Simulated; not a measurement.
## TiMo3: from a trial structure to a relaxed crystal

The calculation used DFT PBE, scalar-relativistic, plane waves, PAW. Cutoff 420 eV, Γ-centred k mesh, Gaussian smearing, no spin polarisation in the final step.

The start puts TiMo3 on the Li3N structure type (P6/mmm, No. 191), with Ti in place of N, Mo in place of Li, at a guessed volume.

```
CELL_PARAMETERS angstrom
4.12452 0.00000 0.00000
-2.06226 3.57194 0.00000
0.00000 0.00000 4.35301
ATOMIC_POSITIONS crystal
Ti 0.00000 0.00000 0.00000
Mo 0.00000 0.00000 0.50000
Mo 0.33333 0.66667 0.00000
Mo 0.66667 0.33333 0.00000
```

Cell and atoms relax at zero pressure; the relaxation can't lower the symmetry of the start. After a coarse first stage the cell is made exact in the group found at 0.06 Å.

The zero of energy is the elements' standard structures at the same level; no fitted shifts are applied.

(1) What does it relax into?

(2) What are its volume, energy, density and gap?

Results:

(1) It keeps P6/mmm (No. 191). The result has the Li3N structure. Conventional cell: a = 4.507 Å, c = 4.592 Å. Ti has 2 Mo at 2.30 Å and 6 Mo at 2.60 Å; around Mo on Wyckoff site b (1 atom of the primitive cell) lie 2 Ti at 2.30 Å; Mo on Wyckoff site c (2 atoms of the primitive cell) is coordinated by 3 Mo at 2.60 Å and 3 Ti at 2.60 Å.

```xyz
4
Lattice="4.5071 0.0000 0.0000 -2.2536 3.9033 0.0000 0.0000 0.0000 4.5918" Properties=species:S:1:pos:R:3 pbc="T T T"
Ti    0.0000    0.0000    0.0000
Mo    0.0000    0.0000    2.2959
Mo    0.0000    2.6022    0.0000
Mo    2.2536    1.3011    0.0000
```

(2) The volume per atom is 20.20 Å³. The density is 6.90 g/cm³ and the energy over the elements is 1.60 eV/atom. The gap on the 12×12×10 mesh is 0 eV (a metal).

The final run used a 12×12×10 mesh on its 4-atom cell and 0.10 eV smearing. For metals, differences of a few meV/atom aren't resolved. A structure relaxed within its symmetry needn't be a true minimum. The steps took of the order of 110 core-seconds in all.

Cost: 3 runs of about 1.8 core-minutes in all, on Intel Xeon Platinum 8259CL (Skylake/Cascade Lake) (shared hosts).